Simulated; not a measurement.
The gradient vanishes at this geometry of [BF3]+ (point group C2v).

```xyz
4

B     -0.0005    -0.0698     0.0276
F     -1.1475    -0.6541    -0.0330
F      0.0111     1.1972    -0.4736
F      1.1369    -0.4734     0.4789
```
Charge +1, spin multiplicity 2.

Problem. Is this stationary point a minimum or a saddle point for PBE0/def2-TZVP, unrestricted? Give the evidence from the Hessian.

Solution. First-order saddle, 358i cm⁻¹. Modes (cm⁻¹): 358i, 236, 552, 696, 938, 1185. The lowest imaginary mode moves mainly B1, F3, F2, F4. Stepping along it and relaxing lowers the energy by 2.74 kcal/mol: the bonds are kept (that point against this one: B–F 1.25/1.36 against 1.29/1.36 Å; sorted bond angles differing by up to 20°), and the point group is then C2v (minimum). At the final point <S²> = 0.76.
